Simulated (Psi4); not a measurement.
**NClO (nitrosyl chloride): r2SCAN/aug-pcseg-2 (sweep point 3)**

What is the vertical singlet–triplet gap of NClO (nitrosyl chloride) at r2SCAN/aug-pcseg-2 (sweep point 3)? 

Program for the calculation: Psi4 1.11.

**1. Starting point**

NClO has 3 atoms, charge 0, and is taken as a singlet. As SMILES, `O=NCl`. Geometry: relaxed at PBE0-D4/def2-TZVP.

Bond lengths: O1–N2 1.127 Å, N2–Cl3 1.944 Å. Angles: O1–N2–Cl3 113.9°.

**2. The energy at r2SCAN/aug-pcseg-2 (sweep point 3)**

clno.inp reads:

```
memory 1600 mb

molecule geom {
  0 1
  O      1.88987730    -0.63935104     0.97109246
  N      0.09836024    -1.13298530    -0.06772778
  Cl    -1.98823755     1.77237413    -0.90336468
  units bohr
  symmetry c1
}

set globals {
  reference            rks
  puream               true
  scf_type             pk
  dft_radial_points    99
  dft_spherical_points 590
}

energy('r2scan/aug-pcseg-2')
print_variables()
```

Launch:

```bash
$ psi4 -i clno.inp -o clno.out -n 1
```

clno.out:

```text
[...]
  Running in c1 symmetry.
[...]
  Nuclear repulsion =   86.249462504847045
[...]
  Multiplicity = 1
[...]
  Nalpha       = 16
  Nbeta        = 16
[...]
    Number of basis functions: 142
[...]
   @RKS iter   1:  -590.03536278426054   -2.51702e-01   2.49916e-03 ADIIS/DIIS
[...]
   @RKS iter   8:  -590.07727429007059   -4.91694e-07   7.45261e-07 DIIS
[...]
    Orbital Energies [Eh]
    ---------------------
    Doubly Occupied:
       1A   -101.172856     2A    -19.121407     3A    -14.385520
       4A     -9.362769     5A     -7.105635     6A     -7.099681
       7A     -7.097317     8A     -1.274749     9A     -0.797982
      10A     -0.670028    11A     -0.538387    12A     -0.537906
      13A     -0.507099    14A     -0.303450    15A     -0.292766
      16A     -0.280854
[...]
  @RKS Final Energy:  -590.07727429007059
   => Energetics <=
    Nuclear Repulsion Energy =             86.2494625048470454
    One-Electron Energy =                -983.7905696513694238
    Two-Electron Energy =                 350.9685566692553493
    DFT Exchange-Correlation Energy =     -43.5047238128036113
    Empirical Dispersion Energy =           0.0000000000000000
    VV10 Nonlocal Energy =                  0.0000000000000000
    Total Energy =                       -590.0772742900705907
[...]
 Multipole Moments:
 ------------------------------------------------------------------------------------
     Multipole            Electronic (a.u.)      Nuclear  (a.u.)        Total (a.u.)
 ------------------------------------------------------------------------------------
 L = 1.  Multiply by 2.5417464519 to convert [e a0] to [Debye]
 Dipole X            :         -0.2131599            0.7519124            0.5387526
 Dipole Y            :          0.1564507           -0.5940577           -0.4376070
 Dipole Z            :         -0.0000000           -0.0000000           -0.0000000
 Magnitude           :                                                    0.6940852
[...]
```

It took 41 s on 1 thread of Intel Xeon at 2.70GHz, shared host; peak memory 1.1 GiB.

**3. The triplet at the same level**

job.in reads:

```
memory 1.6 GB

molecule system {
  0 3
  O      1.88987730    -0.63935104     0.97109246
  N      0.09836024    -1.13298530    -0.06772778
  Cl    -1.98823755     1.77237413    -0.90336468
  units au
  symmetry c1
}

set {
  basis                aug-pcseg-2
  reference            uks
  puream               true
  scf_type             pk
  dft_radial_points    99
  dft_spherical_points 590
  maxiter              100
}

E, wfn = energy("r2scan", return_wfn=True)
```

Launch:

```bash
$ psi4 -n 1 job.in job.out
```

job.out:

```text
[...]
  Running in c1 symmetry.
[...]
  Nuclear repulsion =   86.249462504847045
[...]
  Multiplicity = 3
[...]
  Nalpha       = 17
  Nbeta        = 15
[...]
    Number of basis functions: 142
[...]
   @UKS iter   1:  -589.90318957491286   -1.19529e-01   3.28795e-03 ADIIS/DIIS
[...]
   @UKS iter  11:  -589.99979862919201   -3.50632e-08   5.41024e-07 DIIS
[...]
   @S^2 Observed:                2.013013917E+00
[...]
    Orbital Energies [Eh]
    ---------------------
    Alpha Occupied:
       1A   -101.222417     2A    -19.092515     3A    -14.324609
       4A     -9.408453     5A     -7.160999     6A     -7.142164
       7A     -7.141800     8A     -1.246343     9A     -0.835052
      10A     -0.671423    11A     -0.538825    12A     -0.528504
      13A     -0.503468    14A     -0.330770    15A     -0.324063
      16A     -0.323751    17A     -0.190880
    Alpha Virtual:
      18A     -0.112378    19A      0.026586    20A      0.042971
      21A      0.056361    22A      0.060650    23A      0.085022
      24A      0.088102    25A      0.090641    26A      0.102154
[...]
  @UKS Final Energy:  -589.99979862919201
   => Energetics <=
    Nuclear Repulsion Energy =             86.2494625048470454
    One-Electron Energy =                -983.6159843456528051
    Two-Electron Energy =                 350.9261152791652307
    DFT Exchange-Correlation Energy =     -43.5593920675515989
    Empirical Dispersion Energy =           0.0000000000000000
    VV10 Nonlocal Energy =                  0.0000000000000000
    Total Energy =                       -589.9997986291920142
[...]
 Multipole Moments:
 ------------------------------------------------------------------------------------
     Multipole            Electronic (a.u.)      Nuclear  (a.u.)        Total (a.u.)
 ------------------------------------------------------------------------------------
 L = 1.  Multiply by 2.5417464519 to convert [e a0] to [Debye]
 Dipole X            :         -0.7042587            0.7519124            0.0476537
 Dipole Y            :          0.5386005           -0.5940577           -0.0554572
 Dipole Z            :          0.0000000           -0.0000000            0.0000000
 Magnitude           :                                                    0.0731189
[...]
```

Run time: 64 s. Hardware: 1 thread of Intel Xeon at 2.70GHz, shared host; peak memory 1.1 GiB.

**4. Results**

At r2SCAN/aug-pcseg-2 (sweep point 3):

```
                                        quantity          value
                           singlet: total energy  -590.07727 Eh
                          singlet: dipole moment         1.76 D
                            singlet: HOMO energy       -7.64 eV
                            singlet: LUMO energy       -4.75 eV
                          singlet: HOMO–LUMO gap        2.89 eV
                           triplet: total energy  -589.99980 Eh
                          triplet: dipole moment         0.19 D
     triplet: HOMO energy (highest over α and β)       -5.19 eV
                                   triplet: ⟨S²⟩          2.013
vertical energy of the triplet above the singlet       2.108 eV
```

At this shape the triplet lies 2.11 eV (203 kJ/mol) above the singlet.
